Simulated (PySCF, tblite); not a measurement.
# C₈H₁₉B: Lewis adducts, part 3 of 4

tblite 0.8.0 and PySCF 2.14.0. Atoms count from 0. Earlier steps stand in the parts before.

## 15. Harmonic vibrations with GFN2-xTB

The job: settings as JSON, then the geometry in Å.

```
{"job": {"kind": "ir", "xc": "GFN2-xTB", "basis": "xTB"}, "charge": -1, "multiplicity": 1}
B      2.577796     0.330335     1.440509
C      2.052909    -0.300009     0.008027
C      2.077316    -1.831571     0.004975
C      0.698907     0.207390    -0.543139
C      0.846443     1.631963    -1.078267
C     -0.407611     0.129006     0.512616
C     -1.830462     0.453588     0.043435
C     -2.292687    -0.461065    -1.089489
C     -2.785089     0.326079     1.231150
H      2.296769     1.499003     1.572338
H      3.773143     0.166852     1.543608
H      2.807355     0.016127    -0.733089
H      1.343657    -2.241013     0.698480
H      3.059535    -2.188780     0.316336
H      1.865841    -2.240659    -0.990062
H      0.423015    -0.440722    -1.390494
H     -0.081138     1.992602    -1.523338
H      1.131551     2.302070    -0.271108
H      1.624789     1.672150    -1.840560
H     -0.155953     0.818818     1.319111
H     -0.416607    -0.876796     0.936965
H     -1.868828     1.490322    -0.311397
H     -3.342580    -0.281468    -1.323263
H     -1.711281    -0.288265    -1.991956
H     -2.177650    -1.504042    -0.800768
H     -2.459634     0.963306     2.050005
H     -2.799146    -0.700394     1.592049
H     -3.800215     0.609649     0.951060
Br     1.758967    -0.634709     3.045983
```

The program printed:

```text
mode    cm-1     km/mol
  1      29.1      0.28
  2      61.5      0.24
  3      62.5      1.99
  4      94.5      0.04
  5     149.4      0.20
  6     154.8      0.77
  7     188.2      0.12
  8     203.6      0.12
  9     224.1      0.24
 10     230.9      0.32
 11     242.9      0.80
 12     262.9      0.35
 13     327.3      0.40
 14     343.3      0.46
 15     382.2      0.41
 16     427.1      0.74
 17     451.2      1.16
 18     464.7      0.82
 19     497.4      1.97
 20     594.4      3.73
 21     734.7     10.87
 22     812.4     32.77
 23     860.1      2.35
 24     876.3      8.72
 25     902.1      3.46
 26     944.7      1.52
 27     955.3      1.80
 28     984.8      1.56
 29     998.3     12.01
 30    1003.6      1.86
 31    1007.7     31.23
 32    1030.3      0.74
 33    1057.4      3.11
 34    1097.9      0.55
 35    1101.7     54.81
 36    1136.5    210.54
 37    1151.1     56.41
 38    1175.4      4.48
 39    1187.2      4.73
 40    1198.0      1.62
 41    1236.5     18.98
 42    1258.4    118.33
 43    1269.4     29.60
 44    1303.6      1.03
 45    1323.0      6.68
 46    1336.1      3.98
 47    1342.7      8.47
 48    1366.6      4.25
 49    1384.3      8.11
 50    1403.0      0.42
 51    1407.8      5.72
 52    1415.8      2.47
 53    1418.2      0.76
 54    1490.8      8.19
 55    1503.1      0.25
 56    1503.7      1.52
 57    1509.2      5.24
 58    1510.7      0.09
 59    1517.2      1.96
 60    1518.3      1.46
 61    1523.4      2.07
 62    1525.4      3.49
 63    2248.8    332.53
 64    2307.8    222.50
 65    2827.5    133.05
 66    2836.3     96.81
 67    2905.3    170.87
 68    2913.7     51.82
 69    2982.0     28.29
 70    2985.6     76.93
 71    2988.3     10.15
 72    2992.7    138.20
 73    2995.5    107.22
 74    2998.2     23.16
 75    3000.6    103.24
 76    3009.7     58.40
 77    3021.7      8.04
 78    3028.6     86.43
 79    3034.6     30.97
 80    3037.8     12.54
 81    3038.6     71.85
ZPE 668.881  H(298)-E 707.400  G(298)-E 565.228 kJ/mol  S 476.84 J/(mol K)
```

The strongest bands and the atoms that carry them (share of the mass-weighted mode):

```tsv
cm⁻¹	km/mol	atoms
1136	210.5	H9 32 %, H10 24 %, C1 12 %, B0 11 %
1258	118.3	H10 40 %, H9 39 %
2249	332.5	H10 50 %, H9 41 %
2308	222.5	H9 53 %, H10 44 %
2828	133.1	H11 83 %
2905	170.9	H14 91 %
2993	138.2	H13 72 %, H12 12 %
2996	107.2	H22 53 %, H27 27 %
```

## 16. Relaxing the molecule at PBE0-D3(BJ)/ma-def2-SVP

This step treats C₈H₁₉BBr−, `CC(C)C[C@@H](C)[C@H](C)[BH2-]Br`.

Settings changed since step 15:

```diff
@@ -1,2 +1,2 @@
-{"job": {"kind": "ir", "xc": "GFN2-xTB", "basis": "xTB"}, "charge": -1, "multiplicity": 1}
+{"job": {"xc": "PBE0", "basis": "ma-def2-SVP", "d3": "d3bj", "grid": 1, "kind": "geom"}, "charge": -1, "multiplicity": 1}
 B      2.577796     0.330335     1.440509
```

The program printed:

```text
step   0  E = -2914.15284798  max force = 0.020811
step   1  E = -2914.15780154  max force = 0.002282
step   2  E = -2914.15789214  max force = 0.000209
step   3  E = -2914.15792945  max force = 0.000673
step   4  E = -2914.15794222  max force = 0.000475
step   5  E = -2914.15794065  max force = 0.000132
optimisation converged
```

Wall time 5.3 min (1 thread of Intel Xeon Platinum 8488C, shared host); peak memory 1.7 GiB.

The steps of the relaxation:

```tsv
step	energy from step 0 (eV)	largest force component (eV/Å)
0	0.0000	1.0701
1	-0.1348	0.1173
2	-0.1373	0.0107
3	-0.1383	0.0346
4	-0.1386	0.0244
5	-0.1386	0.0068
```

Close pairs (by a distance rule), those that changed most:

```tsv
bond	before (Å)	after (Å)	change (Å)
B0–Br28	2.044	2.164	+0.119
B0–C1	1.651	1.631	-0.020
B0–H9	1.209	1.229	+0.020
B0–H10	1.211	1.230	+0.020
C7–H24	1.088	1.104	+0.016
C8–H26	1.088	1.103	+0.015
C4–H17	1.087	1.101	+0.014
C8–H25	1.087	1.101	+0.014
```

The next job starts from the end point, and lists it.

```tsv
at the end point	value
point group (found at 0.08 Å tolerance)	C1
rotational constants (GHz, main isotopes)	1.147, 0.488, 0.405
```

## 17. Single point (C8H19BBr−): wB97X-D3(BJ)/ma-def2-SVP

Geometry: PBE0-D3(BJ)/ma-def2-SVP.

The job: settings as JSON, then the geometry in Å.

```
{"job": {"kind": "sp", "xc": "wB97X", "basis": "ma-def2-SVP", "d3": "d3bj", "grid": 2}, "charge": -1, "multiplicity": 1}
B      2.659001     0.493829     1.371276
C      2.070982    -0.234891     0.036125
C      2.164415    -1.757476     0.093020
C      0.698980     0.230565    -0.503734
C      0.755913     1.673955    -0.996871
C     -0.431459     0.032379     0.508826
C     -1.854075     0.353540     0.040379
C     -2.277075    -0.467967    -1.173655
C     -2.839763     0.161403     1.189463
H      2.394649     1.690686     1.460546
H      3.863479     0.277752     1.499535
H      2.802374     0.091195    -0.734772
H      1.524390    -2.172795     0.888229
H      3.193446    -2.071138     0.332950
H      1.874150    -2.234627    -0.864188
H      0.475854    -0.405055    -1.387368
H     -0.175471     1.982687    -1.500630
H      0.939375     2.359940    -0.155259
H      1.582143     1.807918    -1.714624
H     -0.202706     0.638365     1.400825
H     -0.414206    -1.011740     0.868021
H     -1.893060     1.420623    -0.247552
H     -3.311893    -0.235175    -1.477637
H     -1.623270    -0.285326    -2.039891
H     -2.228684    -1.547374    -0.947157
H     -2.560164     0.777871     2.057999
H     -2.847181    -0.889223     1.526510
H     -3.869534     0.428010     0.895491
Br     1.837488    -0.344407     3.189043
```

The program printed:

```text
coarse grid: 100920 points
cycle   1  E = -2914.9467657265  dE = -1.274e-01  |g| = 3.808e-01  |ddm| = 9.367e+00
cycle   2  E = -2914.9944795371  dE = -4.771e-02  |g| = 2.012e-01  |ddm| = 2.825e+00
cycle   3  E = -2915.0045487775  dE = -1.007e-02  |g| = 6.106e-02  |ddm| = 1.003e+00
cycle   4  E = -2915.0054881385  dE = -9.394e-04  |g| = 1.202e-02  |ddm| = 3.623e-01
cycle   5  E = -2915.0055416372  dE = -5.350e-05  |g| = 5.557e-03  |ddm| = 9.612e-02
cycle   6  E = -2915.0055493369  dE = -7.700e-06  |g| = 9.661e-04  |ddm| = 3.348e-02
final grid: 216016 points
cycle   7  E = -2915.0055144352  dE = -6.656e-07  |g| = 5.237e-04  |ddm| = 3.034e-02
cycle   8  E = -2915.0055145334  dE = -9.812e-08  |g| = 3.556e-04  |ddm| = 9.890e-03
cycle   9  E = -2915.0055145654  dE = -3.203e-08  |g| = 8.579e-05  |ddm| = 2.016e-03
cycle  10  E = -2915.0055145722  dE = -6.828e-09  |g| = 2.756e-05  |ddm| = 3.224e-03
converged SCF energy = -2915.0055145722
```

Wall time 47 s (1 thread of Intel Xeon Platinum 8488C, shared host); peak memory 1.8 GiB.

## 18. Lewis adducts: wB97X-D3(BJ)/ma-def2-SVP

This step combines the energies above: geometries from PBE0-D3(BJ)/ma-def2-SVP, zero-point and thermal terms from GFN2-xTB.

The job: settings as JSON, then the geometry in Å.

```
{"job": {"kind": "la", "atoms": [0], "partners": ["H-", "F-", "Br-"], "geom": {"xc": "PBE0", "basis": "ma-def2-SVP", "d3": "d3bj", "grid": 1}, "level": {"xc": "wB97X", "basis": "ma-def2-SVP", "d3": "d3bj"}}, "charge": 0, "multiplicity": 1}
B      2.659667     0.347428     1.211571
C      2.022305    -0.369807    -0.010325
C      2.082381    -1.897547     0.010826
C      0.690505     0.182506    -0.557262
C      0.810454     1.624906    -1.036341
C     -0.422278     0.014116     0.482823
C     -1.838422     0.415505     0.061555
C     -2.312322    -0.336564    -1.178059
C     -2.805898     0.212001     1.223629
H      2.395799     1.495042     1.490056
H      3.532187    -0.205138     1.844949
H      2.826054    -0.028138    -0.719851
H      1.393753    -2.318872     0.759360
H      3.090734    -2.255531     0.265621
H      1.804888    -2.328110    -0.965325
H      0.431886    -0.436350    -1.436372
H     -0.107099     1.960620    -1.541835
H      0.998675     2.314479    -0.198701
H      1.638364     1.737576    -1.754484
H     -0.144548     0.601290     1.378237
H     -0.452721    -1.040848     0.809575
H     -1.834645     1.494402    -0.176809
H     -3.351615    -0.071954    -1.428239
H     -1.695134    -0.114554    -2.061731
H     -2.277875    -1.427006    -1.013337
H     -2.483950     0.769239     2.117435
H     -2.869303    -0.853570     1.501470
H     -3.822345     0.548642     0.966152
```

Output (the driver's rows laid out field by field):

```text
Lewis adducts, wB97X-D3(BJ)/ma-def2-SVP // PBE0-D3(BJ)/ma-def2-SVP

row 1
  formula                 C8H20B
  charge                  -1
  multiplicity            1
  smiles                  [BH3-][C@@H](C)[C@H](C)CC(C)C
  kept                    yes
  pieces                  1
  point_group             C1
  partner                 H-
  start_atom              0
  bound_to                0 B 1.254
  nearest                 0 B 1.254
  parent_bonds_kept       yes
  electronic              291.3
  enthalpy                278.41
  free_energy             245.95
  partner_charge          -0.098

row 2
  formula                 C8H19BF
  charge                  -1
  multiplicity            1
  smiles                  CC(C)C[C@@H](C)[C@H](C)[BH2-]F
  kept                    yes
  pieces                  1
  point_group             C1
  partner                 F-
  start_atom              0
  bound_to                0 B 1.467
  nearest                 0 B 1.467
  parent_bonds_kept       yes
  electronic              280.85
  enthalpy                279.38
  free_energy             241.04
  partner_charge          -0.49

row 3
  formula                 C8H19BBr
  charge                  -1
  multiplicity            1
  smiles                  CC(C)C[C@@H](C)[C@H](C)[BH2-]Br
  kept                    yes
  pieces                  1
  point_group             C1
  partner                 Br-
  start_atom              0
  bound_to                0 B 2.164
  nearest                 0 B 2.164
  parent_bonds_kept       yes
  electronic              115.32
  enthalpy                113.28
  free_energy             73.99
  partner_charge          -0.431
```

It took 16 min on 1 thread of Intel Xeon Platinum 8488C, shared host.

Some single points behind these values are not shown above.

Energy given off on binding (kJ/mol, gas phase, 298 K for the thermal columns):

```tsv
partner	nearest atom	electronic	enthalpy	free energy
H-	B0, 1.25 Å	291.3	278.4	245.9
F-	B0, 1.47 Å	280.9	279.4	241.0
Br-	B0, 2.16 Å	115.3	113.3	74.0
```

## 19. Single point (C8H19B): BP86-D3(BJ)/cc-pVDZ

Geometry: PBE0-D3(BJ)/ma-def2-SVP.

Settings changed since step 18:

```diff
@@ -1,2 +1,2 @@
-{"job": {"kind": "la", "atoms": [0], "partners": ["H-", "F-", "Br-"], "geom": {"xc": "PBE0", "basis": "ma-def2-SVP", "d3": "d3bj", "grid": 1}, "level": {"xc": "wB97X", "basis": "ma-def2-SVP", "d3": "d3bj"}}, "charge": 0, "multiplicity": 1}
+{"job": {"kind": "sp", "xc": "BP86", "basis": "cc-pVDZ", "d3": "d3bj", "grid": 2}, "charge": 0, "multiplicity": 1}
 B      2.659667     0.347428     1.211571
```

The program printed:

```text
coarse grid: 21560 points
cycle   1  E = -340.9518477196  dE =  2.840e-01  |g| = 7.358e-01  |ddm| = 9.777e+00
cycle   2  E = -340.7296180907  dE =  2.222e-01  |g| = 1.161e+00  |ddm| = 3.777e+00
cycle   3  E = -341.1108540913  dE = -3.812e-01  |g| = 9.608e-02  |ddm| = 2.189e+00
cycle   4  E = -341.1130246347  dE = -2.171e-03  |g| = 4.336e-02  |ddm| = 2.365e-01
cycle   5  E = -341.1134900323  dE = -4.654e-04  |g| = 8.054e-03  |ddm| = 7.907e-02
cycle   6  E = -341.1135047729  dE = -1.474e-05  |g| = 3.226e-03  |ddm| = 1.919e-02
cycle   7  E = -341.1135075306  dE = -2.758e-06  |g| = 6.638e-04  |ddm| = 6.367e-03
final grid: 202944 points
cycle   8  E = -341.1427027342  dE = -1.118e-04  |g| = 1.053e-02  |ddm| = 1.346e-01
cycle   9  E = -341.1426579551  dE =  4.478e-05  |g| = 1.617e-02  |ddm| = 4.913e-02
cycle  10  E = -341.1427314142  dE = -7.346e-05  |g| = 1.284e-03  |ddm| = 2.996e-02
cycle  11  E = -341.1427318691  dE = -4.549e-07  |g| = 4.317e-04  |ddm| = 2.853e-03
cycle  12  E = -341.1427319153  dE = -4.624e-08  |g| = 7.412e-05  |ddm| = 7.838e-04
cycle  13  E = -341.1427319167  dE = -1.396e-09  |g| = 2.616e-05  |ddm| = 1.877e-04
converged SCF energy = -341.1427319167
```

Wall time 41 s (1 thread of Intel Xeon Platinum 8488C, shared host).

## 20. Single point (C8H20B−): BP86-D3(BJ)/cc-pVDZ

Geometry: PBE0-D3(BJ)/ma-def2-SVP.

The job: settings as JSON, then the geometry in Å.

```
{"job": {"kind": "sp", "xc": "BP86", "basis": "cc-pVDZ", "d3": "d3bj", "grid": 2}, "charge": -1, "multiplicity": 1}
B      2.552726     0.287076     1.412973
C      2.047628    -0.337801    -0.031586
C      2.071052    -1.864741    -0.001406
C      0.689084     0.178233    -0.561317
C      0.795457     1.625574    -1.033939
C     -0.426696     0.012875     0.473933
C     -1.843906     0.416480     0.056414
C     -2.333938    -0.336929    -1.176501
C     -2.812430     0.226600     1.220517
H      2.463298     1.535655     1.448409
H      3.751969    -0.023478     1.594104
H      2.790133    -0.030632    -0.798684
H      1.405641    -2.263377     0.784739
H      3.083719    -2.226811     0.241939
H      1.764779    -2.328478    -0.963859
H      0.421031    -0.436866    -1.449466
H     -0.133657     1.990583    -1.505677
H      1.043424     2.280908    -0.184209
H      1.607490     1.729840    -1.772715
H     -0.133216     0.584980     1.369724
H     -0.454058    -1.042873     0.801115
H     -1.838504     1.494545    -0.190425
H     -3.372300    -0.063694    -1.432352
H     -1.704139    -0.132127    -2.055324
H     -2.306455    -1.426716    -1.000856
H     -2.477815     0.785089     2.109119
H     -2.874260    -0.837642     1.507258
H     -3.832277     0.564765     0.967397
H      1.883529    -0.186270     2.361757
```

The program printed:

```text
coarse grid: 22176 points
cycle   1  E = -341.4831340921  dE =  2.540e-01  |g| = 9.074e-01  |ddm| = 9.846e+00
cycle   2  E = -340.9925009806  dE =  4.906e-01  |g| = 1.575e+00  |ddm| = 6.035e+00
cycle   3  E = -341.7509160540  dE = -7.584e-01  |g| = 1.844e-01  |ddm| = 3.893e+00
cycle   4  E = -341.7588641256  dE = -7.948e-03  |g| = 6.856e-02  |ddm| = 4.135e-01
cycle   5  E = -341.7599891996  dE = -1.125e-03  |g| = 1.713e-02  |ddm| = 1.295e-01
cycle   6  E = -341.7600611801  dE = -7.198e-05  |g| = 5.932e-03  |ddm| = 3.891e-02
cycle   7  E = -341.7600699081  dE = -8.728e-06  |g| = 1.033e-03  |ddm| = 1.117e-02
final grid: 208312 points
cycle   8  E = -341.7895823783  dE = -1.148e-04  |g| = 9.562e-03  |ddm| = 1.266e-01
cycle   9  E = -341.7895440266  dE =  3.835e-05  |g| = 1.483e-02  |ddm| = 4.582e-02
cycle  10  E = -341.7896059843  dE = -6.196e-05  |g| = 1.316e-03  |ddm| = 2.890e-02
cycle  11  E = -341.7896064350  dE = -4.507e-07  |g| = 4.570e-04  |ddm| = 3.012e-03
cycle  12  E = -341.7896065307  dE = -9.568e-08  |g| = 8.102e-05  |ddm| = 8.418e-04
cycle  13  E = -341.7896065262  dE =  4.547e-09  |g| = 2.786e-05  |ddm| = 1.937e-04
converged SCF energy = -341.7896065262
```

It took 44 s on 1 thread of Intel Xeon Platinum 8488C, shared host.

## 21. Single point (H−): BP86-D3(BJ)/aug-cc-pVQZ

Geometry: atom.

The job: settings as JSON, then the geometry in Å.

```
{"job": {"kind": "sp", "xc": "BP86", "basis": "aug-cc-pVQZ", "d3": "d3bj", "grid": 2}, "charge": -1, "multiplicity": 1}
H      0.000000     0.000000     0.000000
```

The program printed:

```text
coarse grid: 624 points
cycle   1  E = -0.4725572676  dE = -2.025e-02  |g| = 2.585e-01  |ddm| = 6.325e-01
cycle   2  E = -0.3920860091  dE =  8.047e-02  |g| = 2.241e-01  |ddm| = 3.670e+00
cycle   3  E = -0.5289244834  dE = -1.368e-01  |g| = 1.298e-01  |ddm| = 3.310e+00
cycle   4  E = -0.5394305594  dE = -1.051e-02  |g| = 7.965e-02  |ddm| = 2.623e-01
cycle   5  E = -0.5405052146  dE = -1.075e-03  |g| = 7.085e-02  |ddm| = 3.927e-02
cycle   6  E = -0.5446407173  dE = -4.136e-03  |g| = 3.404e-03  |ddm| = 3.084e-01
cycle   7  E = -0.5446490885  dE = -8.371e-06  |g| = 1.296e-03  |ddm| = 1.964e-02
final grid: 5376 points
cycle   8  E = -0.5449447127  dE =  3.000e-06  |g| = 2.131e-03  |ddm| = 1.437e-02
cycle   9  E = -0.5449320784  dE =  1.263e-05  |g| = 4.287e-03  |ddm| = 3.085e-02
cycle  10  E = -0.5449489000  dE = -1.682e-05  |g| = 1.146e-05  |ddm| = 2.038e-02
cycle  11  E = -0.5449489001  dE = -9.855e-11  |g| = 1.759e-06  |ddm| = 4.701e-05
converged SCF energy = -0.5449489001
```


## 22. Single point (C8H19BF−): BP86-D3(BJ)/cc-pVDZ

Geometry: PBE0-D3(BJ)/ma-def2-SVP.

The job: settings as JSON, then the geometry in Å.

```
{"job": {"kind": "sp", "xc": "BP86", "basis": "cc-pVDZ", "d3": "d3bj", "grid": 2}, "charge": -1, "multiplicity": 1}
B      2.572401     0.347143     1.388449
C      2.046343    -0.320500    -0.024796
C      2.089024    -1.845585     0.053433
C      0.681514     0.169964    -0.559072
C      0.766724     1.612645    -1.050976
C     -0.433740    -0.003092     0.477643
C     -1.851556     0.397042     0.058065
C     -2.334752    -0.352094    -1.180369
C     -2.821806     0.195733     1.219021
H      2.437903     1.594013     1.393297
H      3.788994     0.070465     1.529039
H      2.793090    -0.014279    -0.786988
H      1.457245    -2.224563     0.873998
H      3.113745    -2.191508     0.268195
H      1.752295    -2.336741    -0.883519
H      0.423530    -0.459745    -1.439632
H     -0.164948     1.953375    -1.534659
H      0.994798     2.285920    -0.209953
H      1.582412     1.721591    -1.784924
H     -0.146520     0.561484     1.379675
H     -0.457939    -1.059494     0.800112
H     -1.851041     1.476408    -0.182226
H     -3.372038    -0.078859    -1.440014
H     -1.701399    -0.143401    -2.055754
H     -2.307295    -1.442401    -1.008852
H     -2.491035     0.749815     2.111537
H     -2.879722    -0.870116     1.499693
H     -3.842167     0.531409     0.964999
F      1.828259    -0.209352     2.523432
```

The program printed:

```text
coarse grid: 22640 points
cycle   1  E = -440.7975931061  dE =  3.612e-01  |g| = 9.832e-01  |ddm| = 9.881e+00
cycle   2  E = -440.2670238706  dE =  5.306e-01  |g| = 1.800e+00  |ddm| = 6.416e+00
cycle   3  E = -441.0615642482  dE = -7.945e-01  |g| = 2.016e-01  |ddm| = 4.311e+00
cycle   4  E = -441.0695477024  dE = -7.983e-03  |g| = 8.232e-02  |ddm| = 4.525e-01
cycle   5  E = -441.0708176426  dE = -1.270e-03  |g| = 2.128e-02  |ddm| = 1.410e-01
cycle   6  E = -441.0709217279  dE = -1.041e-04  |g| = 7.808e-03  |ddm| = 4.409e-02
cycle   7  E = -441.0709357293  dE = -1.400e-05  |g| = 1.595e-03  |ddm| = 1.383e-02
cycle   8  E = -441.0709350931  dE =  6.363e-07  |g| = 6.001e-04  |ddm| = 3.898e-03
final grid: 214544 points
cycle   9  E = -441.0959817959  dE = -1.368e-04  |g| = 1.052e-02  |ddm| = 1.250e-01
cycle  10  E = -441.0959371091  dE =  4.469e-05  |g| = 1.632e-02  |ddm| = 5.005e-02
cycle  11  E = -441.0960092953  dE = -7.219e-05  |g| = 1.346e-03  |ddm| = 3.162e-02
cycle  12  E = -441.0960097681  dE = -4.727e-07  |g| = 4.943e-04  |ddm| = 3.141e-03
cycle  13  E = -441.0960098005  dE = -3.243e-08  |g| = 8.802e-05  |ddm| = 8.903e-04
cycle  14  E = -441.0960098033  dE = -2.833e-09  |g| = 2.842e-05  |ddm| = 2.062e-04
converged SCF energy = -441.0960098033
```

It took 52 s on 1 thread of Intel Xeon Platinum 8488C, shared host.

## 23. Single point (F−): BP86-D3(BJ)/cc-pVDZ

Geometry: atom.

The job: settings as JSON, then the geometry in Å.

```
{"job": {"kind": "sp", "xc": "BP86", "basis": "cc-pVDZ", "d3": "d3bj", "grid": 2}, "charge": -1, "multiplicity": 1}
F      0.000000     0.000000     0.000000
```

The program printed:

```text
coarse grid: 1088 points
cycle   1  E = -99.6231348179  dE =  5.985e-02  |g| = 9.765e-01  |ddm| = 7.933e-01
cycle   2  E = -99.4969485627  dE =  1.262e-01  |g| = 1.367e+00  |ddm| = 2.381e+00
cycle   3  E = -99.7666070930  dE = -2.697e-01  |g| = 1.299e-02  |ddm| = 1.276e+00
cycle   4  E = -99.7666309773  dE = -2.388e-05  |g| = 9.876e-05  |ddm| = 1.377e-02
cycle   5  E = -99.7666309788  dE = -1.473e-09  |g| = 3.286e-06  |ddm| = 9.670e-05
final grid: 11608 points
cycle   6  E = -99.7648489307  dE = -1.452e-06  |g| = 1.303e-03  |ddm| = 6.479e-03
cycle   7  E = -99.7648487148  dE =  2.159e-07  |g| = 1.791e-03  |ddm| = 3.217e-03
cycle   8  E = -99.7648491758  dE = -4.610e-07  |g| = 1.818e-06  |ddm| = 1.856e-03
cycle   9  E = -99.7648491758  dE = -3.979e-13  |g| = 9.075e-09  |ddm| = 1.897e-06
converged SCF energy = -99.7648491758
```

Wall time 0.07 s (1 thread of Intel Xeon Platinum 8488C, shared host).

(Part 3 of 4 ends here.)
